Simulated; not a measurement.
The molecule SiH, multiplicity 2 (the spin of the measured ground state).

D_e counts from the fitted minimum to each atom's lowest state at the same level, without counterpoise.

Run with Gaussian orbitals. Each number belongs to the level named beside it.

Q: Give the bond energy D_e at the level B97M-V/def2-TZVPP.

A: 76.5 kcal/mol
